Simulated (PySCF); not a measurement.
**[AlH4]− (SMILES [H][Al-]([H])([H])[H]) at 6 levels**

We compute a comparison of 6 runs (B2PLYP/STO-3G, M06-2X/STO-3G, UPBE0/STO-3G, wB97X-V/STO-3G, NEVPT2(8,8)/STO-3G, UCCSD(T)/STO-3G) of [AlH4]−. Input form: a Python script.

The calculation is run with PySCF 2.14.0.

2 further runs of the same task are left out: 2 set aside as unsound or not needed.

## Step 1: The system as given

[AlH4]−: 5 atoms, total charge -1, spin state singlet. SMILES: `[H][Al-]([H])([H])[H]`. The Al1–H3 distance was set to 3.582 Å, away from the relaxed value. At this shape a bond of the SMILES string is far longer than usual.

Bond lengths: Al1–H2 1.627 Å, Al1–H4 1.628 Å, Al1–H5 1.628 Å. Angles: H2–Al1–H4 109.4°, H2–Al1–H5 109.6°, H4–Al1–H5 109.6°.

## Step 2: A single-point energy at B2PLYP/STO-3G (run 1)

Input file job.py:

```python
from pyscf import gto, dft, mp

system = gto.M(
    atom=[
    ('Al', (-1.839204, -0.017976, 0.663422)),
    ('H', (-1.824894, -0.036216, 2.290502)),
    ('H', (1.530040, 0.013000, -0.552880)),
    ('H', (-2.611664, 1.317224, 0.143292)),
    ('H', (-2.605294, -1.343616, 0.109382)),
],
    spin=0,
    max_memory=1860,
    basis='sto-3g',
    charge=-1,
    verbose=4,
)

mf = dft.RKS(system)
mf.xc = '0.53*HF + 0.47*B88, 0.73*LYP'
mf.grids.level = 5
mf.conv_tol = 1e-10
mf.kernel()
if not mf.converged:
    mf = mf.newton().run(mf.mo_coeff, mf.mo_occ)

pt = mp.MP2(mf, frozen=5).run()
e_final = mf.e_tot + 0.27 * pt.e_corr
print('PT2 part  %.8f' % (0.27 * pt.e_corr))
print('E = %.10f Eh' % e_final)
```

On the command line:

```
$ OMP_NUM_THREADS=1 python job.py
```

The log of the run:

```text
PySCF version 2.14.0

[... 81 lines left out ...]
converged SCF energy = -241.332661305228
[... 1 line left out ...]
******** <class 'pyscf.mp.mp2.RMP2'> ********
nocc = 4, nmo = 8
frozen orbitals 5
E(RMP2) = -241.458815613581  E_corr = -0.126154308353404
E(SCS-RMP2) = -241.481752004574  E_corr = -0.149090699345722
E_corr(same-spin) = -0.00264746616734106
E_corr(oppo-spin) = -0.123506842186063
PT2 part  -0.03406166
E = -241.3667229685 Eh
```

Wall time 3.6 s (1 thread of Intel Xeon Platinum 8488C (Sapphire Rapids), shared host); peak memory 0.17 GiB.

## Step 3: A single-point energy at M06-2X/STO-3G (run 2)

Input file run.py:

```python
from pyscf import gto, dft

mol = gto.M(
    atom=[
    ('Al', (-1.839204, -0.017976, 0.663422)),
    ('H', (-1.824894, -0.036216, 2.290502)),
    ('H', (1.530040, 0.013000, -0.552880)),
    ('H', (-2.611664, 1.317224, 0.143292)),
    ('H', (-2.605294, -1.343616, 0.109382)),
],
    verbose=4,
    basis='sto-3g',
    spin=0,
    max_memory=1860,
    charge=-1,
)

calc0 = dft.RKS(mol)
calc0.xc = 'm06-2x'
calc0.grids.level = 5
calc0.conv_tol = 1e-10
calc0.kernel()
if not calc0.converged:
    calc0 = calc0.newton().run(calc0.mo_coeff, calc0.mo_occ)

energy = calc0.e_tot
print('E(%s) = %.9f' % ('M06-2X', energy))
```

On the command line:

```
$ OMP_NUM_THREADS=1 python run.py
```

The log of the run:

```text
PySCF version 2.14.0

[... 92 lines left out ...]
converged SCF energy = -241.510850795718
E(M06-2X) = -241.510850796
```

Run time: 7.8 s. Hardware: 1 thread of Intel Xeon Platinum 8488C (Sapphire Rapids), shared host; peak memory 0.17 GiB.

Run 3 isn't shown in full; the table further down has it.

## Step 4: The energy at wB97X-V/STO-3G (run 4)

Input file calc.py:

```python
from pyscf import gto, dft

system = gto.Mole()
system.atom = [
    ('Al', (-1.839204, -0.017976, 0.663422)),
    ('H', (-1.824894, -0.036216, 2.290502)),
    ('H', (1.530040, 0.013000, -0.552880)),
    ('H', (-2.611664, 1.317224, 0.143292)),
    ('H', (-2.605294, -1.343616, 0.109382)),
]
system.verbose = 3
system.max_memory = 1860
system.basis = 'sto-3g'
system.charge = -1
system.spin = 0
system.build()

ks = dft.RKS(system)
ks.xc = 'wb97x-v'
ks.grids.level = 5
ks.nlcgrids.level = 1
ks.conv_tol = 1e-10
ks.kernel()
if not ks.converged:
    ks = ks.newton().run(ks.mo_coeff, ks.mo_occ)

etot = ks.e_tot
print('Final energy', etot)
```

On the command line:

```
$ OMP_NUM_THREADS=1 python calc.py
```

The log of the run:

```text
converged SCF energy = -241.462014254798
Final energy -241.4620142547976
```

Run time: 16 s. Hardware: 1 thread of Intel Xeon Platinum 8488C (Sapphire Rapids), shared host; peak memory 0.17 GiB.

Run 5 isn't shown in full; the table further down has it.

## Step 5: A single-point energy at UCCSD(T)/STO-3G (run 6)

Input file calc.py:

```python
from pyscf import gto, cc

mol = gto.M(
    atom='''
Al      -1.839204      -0.017976       0.663422
H       -1.824894      -0.036216       2.290502
H        1.530040       0.013000      -0.552880
H       -2.611664       1.317224       0.143292
H       -2.605294      -1.343616       0.109382
''',
    verbose=3,
    max_memory=1860,
    basis='sto-3g',
    charge=-1,
)

mf = mol.UHF()
mf.conv_tol = 1e-10
mf.kernel()
if not mf.converged:
    mf = mf.newton().run(mf.mo_coeff, mf.mo_occ)
for _ in range(3):
    mo, _, stable, _ = mf.stability(return_status=True)
    if stable:
        break
    mf.kernel(mf.make_rdm1(mo, mf.mo_occ))

mycc = cc.CCSD(mf, frozen=5)
mycc.kernel()
e_t = mycc.ccsd_t()
e_tot = mycc.e_tot + e_t
print('E = %.10f Eh' % e_tot)
```

On the command line:

```
$ OMP_NUM_THREADS=1 python calc.py
```

The log of the run:

```text
converged SCF energy = -240.881033589887  <S^2> = 2.1316282e-14  2S+1 = 1
<class 'pyscf.scf.uhf.UHF'> wavefunction has an internal instability
converged SCF energy = -240.931617688517  <S^2> = 0.95273365  2S+1 = 2.1933843
<class 'pyscf.scf.uhf.UHF'> wavefunction is stable in the internal stability analysis
E(UCCSD) = -240.9788506846194  E_corr = -0.04723299610216538
UCCSD(T) correction = -0.000971280118720318
E = -240.9798219647 Eh
```

Wall time 1.3 s (1 thread of Intel Xeon Platinum 8488C (Sapphire Rapids), shared host); peak memory 0.12 GiB.

## Step 6: Overview of the runs

```csv
run,level,frozen core orbitals,follow instability,energy (Eh),HOMO energy (eV),LUMO energy (eV),HOMO–LUMO gap (eV),wall time
1,B2PLYP/STO-3G,5,–,-241.366723,5.90,9.43,3.53,3.6 s
2,M06-2X/STO-3G,–,–,-241.510851,5.61,9.11,3.50,7.8 s
3,UPBE0/STO-3G,–,yes,-241.399657,6.37,8.49,2.13,11 s
4,wB97X-V/STO-3G,–,–,-241.462014,4.80,10.35,5.55,16 s
5,"NEVPT2(8,8)/STO-3G",–,–,-240.988066,5.20,11.27,6.06,2.5 s
6,UCCSD(T)/STO-3G,5,yes,-240.979822,4.86,11.81,6.95,1.3 s
```

## Step 7: What came out

```
                                                    quantity          value
                                         run 6: total energy  -240.97982 Eh
                  run 6: HOMO energy (Hartree–Fock orbitals)        4.86 eV
                  run 6: LUMO energy (Hartree–Fock orbitals)       11.81 eV
run 6: HOMO–LUMO gap (to an unbound level, set by the basis)        6.95 eV
          run 6: correlation energy (5 core orbitals frozen)      -48.2 mEh
                                       run 6: (T) correction      -0.97 mEh
                    run 6: ⟨S²⟩ of the reference determinant          0.953
                                        run 6: T1 diagnostic          0.047
```

What this shows: Over runs 1, 2, 3, 4 the HOMO–LUMO gap runs from 2.13 eV (UPBE0/STO-3G) to 5.55 eV (wB97X-V/STO-3G). The empty levels of an anion lie above zero and hang on the basis. Totals of different functionals can't be ranked against each other. In runs 1, 2, 3, 4, 5, 6 the HOMO lies above zero, so the outermost electron may be held by the basis alone. In runs 1, 2, 3, 4, 5, 6 the basis is minimal, so the values are rough. Spin contamination of the reference: run 6 ⟨S²⟩ = 0.95. Where it is this large, the reference is a mixture of spin states, and values that rest on it are in doubt. All runs together took 42 s, the longest 16 s.
